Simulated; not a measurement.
# How the enthalpy of formation of 1T (CdI2-type) TaSe2 moves with the method

No measured value is used here.

| level (code) | value (eV/atom) |
|---|---|
| LDA | -0.822 |
| PBE | -0.799 |
| PBEsol | -0.817 |
| HSE06 | -0.899 |
| PBE0 | -0.893 |

Density-functional levels without +SOC have no spin–orbit coupling, which shifts binding energies of heavy elements. LDA, PBE, PBEsol, HSE06, PBE0: the cell comes from a level without a dispersion term, which matters for the spacing of layers, chains or molecules. LDA, PBE, PBEsol, HSE06, PBE0: the relaxation could not lower the start's symmetry, so the cell can be a saddle point above a distorted one. The references are bcc Ta and trigonal Se. The Se cell relaxed to well above its measured volume under PBE, and further still under HSE06 and PBE0 (about 33 Å3/atom, against 30 under PBE); under LDA and PBEsol it relaxed to well below it. Each level is taken at its own relaxed cell. Cutoffs and k meshes differ between the levels. The program's density-functional and Hartree–Fock values are scalar-relativistic unless marked +SOC, with PAW data made under PBE.

The program is a first-principles code.
